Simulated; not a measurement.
Job for the program: R-B3LYP/def2-TZVPPD on NH3 (SMILES N) with ghost functions, monomers drawn apart or pushed together. Files ending in .json are basis or fitting sets from the Basis Set Exchange.

Input:
```yaml
crystal:
  periodic: [false, false, false]
  atoms:
    - {symbol: N, position_ang: [0.02759467, -0.06639795, 0.46094926]}
    - {symbol: H, position_ang: [-0.92041944, -0.34525065, 0.23491885]}
    - {symbol: H, position_ang: [0.27489289, 0.70251511, -0.15196981]}
    - {symbol: H, position_ang: [0.63870079, -0.84437725, 0.23990681]}
basis:
  gaussian:
    orbitals: def2-TZVPPD.json
    ghost_atoms:
      - {symbol: C, position_ang: [-0.13891393, -1.23769778, 5.00333201]}
      - {symbol: C, position_ang: [-0.52105093, 0.22639454, 4.82675301]}
      - {symbol: O, position_ang: [0.36300461, 0.92647376, 3.97337589]}
      - {symbol: H, position_ang: [-0.81103389, -1.73576818, 5.70749336]}
      - {symbol: H, position_ang: [0.88203616, -1.32018200, 5.38018732]}
      - {symbol: H, position_ang: [-0.19270822, -1.77084512, 4.05082192]}
      - {symbol: H, position_ang: [-1.55668299, 0.29727129, 4.46363822]}
      - {symbol: H, position_ang: [-0.48751544, 0.73732283, 5.79190169]}
      - {symbol: H, position_ang: [0.25658541, 0.57645987, 3.06746348]}
hamiltonian:
  xc: {name: B3LYP}
scf: {lower_state_search: off}
```

Output:

```
WARN dft: RAYON_NUM_THREADS=1 ignored (pool sized by the plan → 1); use --threads N
Functional definition: B3LYP
these checks for a lower state are left out or cut short: stability, starts, cluster_reference, orbital_swaps, neighbouring_geometries, increment
integrals: 0.19 GiB planned
1162 factors; their error is unknown
mean field: 1.77 GiB planned
mean field evaluation 1: about -1533.4454 eV, gradient 5.9e1 eV
mean field evaluation 2: about -1522.0111 eV, gradient 8.8e1 eV
mean field evaluation 4: about -1539.9047 eV, gradient 5.5e-1 eV
mean field evaluation 8: about -1539.9043 eV, gradient 2.6e-1 eV
mean field -1539.90434508 eV, -56.5904408971 hartree, gradient 5.5e-6 eV, S^2 0.000000; 0 other end points of the search recorded, 0 dependent functions left out
reference -1539.90455009 eV, -56.5904484310 hartree; 5, 5 occupied and 299, 299 virtual orbitals, 1162 factors
Total energy: -1539.90455009 eV, -56.5904484310 hartree
Checks for a lower state left out: stability, starts, cluster_reference, orbital_swaps, neighbouring_geometries, increment
```

Self-consistency was reached.

Cost: around 5 core-seconds (rough).
